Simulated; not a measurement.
Relaxed structures of C₃H₅S (charge +1), closed shell (PBE0-D4/def2-TZVP; forces vanish, vibrations not checked; lower isomers may exist, and structures with a doubtful reference or unclear bonds are left out; Å). Program: an electronic-structure code. Basis: def2-TZVPP. Cores are frozen in the correlated methods.

(1) Rank them by CCSD(T) energy, lowest first, and give each one's height above the lowest. Links in brackets join atoms within 1.22 times the sum of their covalent radii (1.1 for two metals). (To be estimated.)
A.
C₃H₅S ([CH3][CH][C][SH]), total charge +1
```
9
angstrom
C -0.2761 0.8984 -0.9990
C 0.2631 -0.3597 -0.4009
C 0.0403 -0.8026 0.7881
S -0.3757 -1.4510 2.1769
H -0.8143 0.6390 -1.9145
H -0.9351 1.4324 -0.3190
H 0.5663 1.5359 -1.2801
H 0.9304 -0.9818 -1.0074
H 0.6011 -0.9104 2.9560
```
B.
C₃H₅S ([SH][C]1[CH2][CH2]1), total charge +1
```
9
angstrom
C -0.3552 0.4570 -0.4157
C 0.4640 -0.7296 -0.8918
C 0.0416 -0.6016 0.4837
S 0.0806 -1.2895 1.9402
H -1.4099 0.5129 -0.6767
H 0.1316 1.4215 -0.2874
H -0.0177 -1.5016 -1.4881
H 1.5234 -0.5940 -1.0991
H -0.6382 -0.3581 2.6152
```
C.
C₃H₅S ([CH][C][SH][CH3]), total charge +1
```
9
angstrom
C -0.3295 0.9446 -1.0809
C 0.2162 -1.0327 2.1003
C 0.0864 -0.9094 0.9142
S -0.2565 -0.8201 -0.7209
H -0.4011 1.0246 -2.1672
H -1.2454 1.3087 -0.6158
H 0.5514 1.4463 -0.6876
H 0.9747 -1.0942 -1.2187
H 0.3486 -1.1377 3.1576
```
D.
C₃H₅S ([CH3][CH2][C][S]), total charge +1
```
9
angstrom
C -0.0877 1.0838 -0.8950
C -0.3048 -0.3916 -0.4929
C -0.0236 -0.6332 0.8730
S 0.2800 -0.8546 2.3132
H -0.3273 1.1700 -1.9541
H -0.7453 1.7419 -0.3293
H 0.9489 1.3801 -0.7420
H 0.3365 -1.0690 -1.0780
H -1.3441 -0.7101 -0.6686
```

T1 diagnostic: at most 0.019.

Results:

(1) By the calculation: D (0.000 eV), A (0.930 eV), B (1.120 eV), C (1.702 eV). Heights count from the lowest.

For scale, one of the runs: CCSD(T)/def2-TZVPP, 205 basis functions, launched by `dft run in.yaml --threads 2 --pin off --events-out ev --progress --plain --max-ram 4352MiB`. Hardware: 2 CPU threads of an Arm Neoverse V2, shared host. Wall time 64 s; peak host memory 2.6 GiB.
